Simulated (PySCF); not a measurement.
A mixed set of molecules.

All values: CAM-B3LYP/def2-SVPD (PySCF) at PBE0-D3(BJ)/def2-SVP geometries, gas phase, one conformer each. Core orbitals are frozen in the response; Δα² is half the sum of the squared differences of the principal polarisabilities. The calculation is non-relativistic, for germanium too.

Question: Rank by vertical ionisation energy (ΔSCF), highest first.
A. `[F][Ge][F]` [singlet]
B. `CC(=O)[C@@H]1C=CC=C1C`
C. `Cc1ccc(O)c(C)c1`
D. `C(=N\C)/C(F)F`
E. `C=C[C@@H]1C[C@@H]2C[C@]2(CF)C1`
F. `C[C@@H](O)c1ccccc1`

Answer: A (12.00 eV), D (10.39 eV), E (9.48 eV), F (9.00 eV), B (8.38 eV), C (8.01 eV).

Question: Rank by polarisability anisotropy Δα, lowest first.
A. `[CH3:1][C@@H:2]([OH:3])[c:4]1[cH:5][cH:6][cH:7][cH:8][cH:9]1` with C1–C2–O3–H 65°, C1–C2–C4–C5 34° (1-phenylethanol)
B. `[CH2:1]=[CH:2][C@@H:3]1[CH2:4][C@@H:5]2[CH2:6][C@:7]2([CH2:8][F:9])[CH2:10]1` with C1–C2–C3–C4 -121°, C6–C7–C8–F9 151°, C2–C3–C4–C5 -155°, C3–C4–C5–C6 83°, C4–C5–C6–C7 -96°, C5–C6–C7–C8 -111°
C. `[CH2:1]=[CH:2][C:3](=[CH2:4])/[CH:5]=[CH:6]/[CH:7]=[N:8]/[CH3:9]` with C1–C2–C3–C4 -154°, C2–C3–C5–C6 19°, C5–C6–C7–N8 -179°
D. germanium difluoride (`[F][Ge][F]`) [singlet]
E. `[CH3:1]/[N:2]=[CH:3]/[CH:4]([F:5])[F:6]` with N2–C3–C4–F5 -121°
F. `FC1=CC=CC(F)=C1F`

Answer: D (0.65 Å³), E (3.24 Å³), B (5.08 Å³), F (5.96 Å³), A (7.23 Å³), C (15.08 Å³).

Question: Rank by mean static polarisability, lowest first.
A. `Fc1cccc(F)c1F`
B. `O=[N+]([O-])c1cccs1`
C. `CC(=O)[C@@H]1C=CC=C1C`
D. `C/N=C/C(F)F`
E. `[C@@H](O)(C)c1ccccc1`
F. `[F][Ge][F]` [singlet]

Answer: F (4.34 Å³), D (7.24 Å³), A (10.13 Å³), B (11.97 Å³), C (13.85 Å³), E (14.31 Å³).

All values together:

```csv
SMILES,formula,μ (D),HOMO (eV),LUMO (eV),α (Å³),Δα (Å³),electrons,α per electron (Å³),ΔSCF removal energy (eV)
COc1ccc(C)cc1,C8H10O,1.18,-7.39,0.83,14.75,9.13,66,0.223,–
C=CC(=C)/C=C/C=N/C,C8H11N,1.61,-7.69,-0.67,18.21,15.08,66,0.276,–
C=C[C@@H]1C[C@@H]2C[C@]2(CF)C1,C9H13F,1.80,-8.71,1.33,15.24,5.08,76,0.201,9.48
[F][Ge][F],GeF2,2.72,-10.55,-1.70,4.34,0.65,50,0.087,12.00
C[C@@H](O)c1ccccc1,C8H10O,1.49,-8.35,0.65,14.31,7.23,66,0.217,9.00
O=[N+]([O-])c1cccs1,C4H3NO2S,4.96,-9.18,-1.79,11.97,7.65,66,0.181,–
Cc1ccc(O)c(C)c1,C8H10O,0.99,-7.37,0.88,14.68,8.36,66,0.222,8.01
C/N=C/C(F)F,C3H5F2N,2.36,-9.47,0.17,7.24,3.24,48,0.151,10.39
CC(=O)[C@@H]1C=CC=C1C,C8H10O,2.63,-7.74,0.07,13.85,4.50,66,0.210,8.38
Fc1cccc(F)c1F,C6H3F3,3.02,-8.93,0.33,10.13,5.96,66,0.154,9.76
```

Conformers: `[CH3:1][O:2][c:3]1[cH:4][cH:5][c:6]([CH3:7])[cH:8][cH:9]1` with C1–O2–C3–C4 180°; `[CH2:1]=[CH:2][C:3](=[CH2:4])/[CH:5]=[CH:6]/[CH:7]=[N:8]/[CH3:9]` with C1–C2–C3–C4 -154°, C2–C3–C5–C6 19°, C5–C6–C7–N8 -179°; `[CH2:1]=[CH:2][C@@H:3]1[CH2:4][C@@H:5]2[CH2:6][C@:7]2([CH2:8][F:9])[CH2:10]1` with C1–C2–C3–C4 -121°, C6–C7–C8–F9 151°, C2–C3–C4–C5 -155°, C3–C4–C5–C6 83°, C4–C5–C6–C7 -96°, C5–C6–C7–C8 -111°; `[CH3:1][C@@H:2]([OH:3])[c:4]1[cH:5][cH:6][cH:7][cH:8][cH:9]1` with C1–C2–O3–H 65°, C1–C2–C4–C5 34°; `[CH3:1][c:2]1[cH:3][cH:4][c:5]([OH:6])[c:7]([CH3:8])[cH:9]1` with C4–C5–O6–H 0°; `[CH3:1]/[N:2]=[CH:3]/[CH:4]([F:5])[F:6]` with N2–C3–C4–F5 -121°; `[CH3:1][C:2](=[O:3])[C@@H:4]1[CH:5]=[CH:6][CH:7]=[C:8]1[CH3:9]` with C1–C2–C4–C5 33°.

A dash marks a removal energy that wasn't run or isn't settled.

Q: By how much does the ΔSCF value exceed −ε(HOMO) over the species that have both?

A: By 0.64 to 1.45 eV, 0.84 eV on average, over 7 species.

Timing: 10 timed runs behind this (TDDFT CAM-B3LYP/def2-SVPD; inputs of 3 to 23 atoms) needed 8.9 s to 13 min of wall time each (median 2.4 min), on one thread of AMD EPYC 7B13 or Arm Neoverse V1 (where recorded). Some hosts were shared with other jobs, which can slow a run.
